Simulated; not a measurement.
Structure relaxation of BaGeS3

These are results of DFT PBE, scalar-relativistic, plane waves, PAW, not measurements. Cutoff 420 eV, Γ-centred k mesh, Gaussian smearing, no spin polarisation in the final step.

The start puts BaGeS3 on the cubic perovskite structure type (Pm-3m, No. 221), with Ba in place of Sr, Ge in place of Ti, S in place of O, at a guessed volume.

```
Ba Ge S
1.0
     4.82546    0.00000    0.00000
     0.00000    4.82546    0.00000
     0.00000    0.00000    4.82546
Ba Ge S
1 1 3
Direct
  0.00000 0.00000 0.00000
  0.50000 0.50000 0.50000
  0.00000 0.50000 0.50000
  0.50000 0.00000 0.50000
  0.50000 0.50000 0.00000
```

Steps on the 8×8×8 mesh (5 atoms). 3 of 4 steps are shown, and the free energy counts from the last. Trial steps that were taken back and renewals of the plane-wave basis can be among the rows.

```json
{"step": "1", "ΔF (meV/atom)": "5.4", "V (Å³/atom)": "22.47", "P (GPa)": "2.24"}
{"step": "2", "ΔF (meV/atom)": "0.1", "V (Å³/atom)": "23.16", "P (GPa)": "0.29"}
{"step": "4", "ΔF (meV/atom)": "0.0", "V (Å³/atom)": "23.27", "P (GPa)": "0.02"}
```

A final relaxation ran on a 8×8×8 mesh. The relaxed crystal, Pm-3m (No. 221):

```cif
data_structure
_symmetry_space_group_name_H-M 'Pm-3m'
_symmetry_Int_Tables_number 221
_cell_length_a 4.8818
_cell_length_b 4.8818
_cell_length_c 4.8818
_cell_angle_alpha 90.000
_cell_angle_beta 90.000
_cell_angle_gamma 90.000
_cell_volume 116.34
loop_
_atom_site_label
_atom_site_type_symbol
_atom_site_symmetry_multiplicity
_atom_site_Wyckoff_symbol
_atom_site_fract_x
_atom_site_fract_y
_atom_site_fract_z
_atom_site_occupancy
Ba1 Ba 1 a 0.00000 0.00000 0.00000 1
Ge1 Ge 1 b 0.50000 0.50000 0.50000 1
S1 S 3 c 0.00000 0.50000 0.50000 1
```

| Property | Result |
| --- | --- |
| Volume per atom | 23.27 Å³ |
| Density | 4.37 g/cm³ |
| Energy over the elements | -0.87 eV/atom |
| Gap on the 8×8×8 mesh | 0 eV (a metal) |

The zero of energy is the elements' standard structures at the same level; no fitted shifts are applied.

The final run used a 8×8×8 mesh on its 5-atom cell and 0.10 eV smearing. For metals, differences of a few meV/atom aren't resolved.

A later test with randomly moved atoms lowered the energy by 126 meV/atom on a coarse mesh, so it isn't stable against such moves and is likely a saddle point held by symmetry.

Cost: 5 runs of about 15 core-minutes in all, on Arm Neoverse V1 (shared hosts).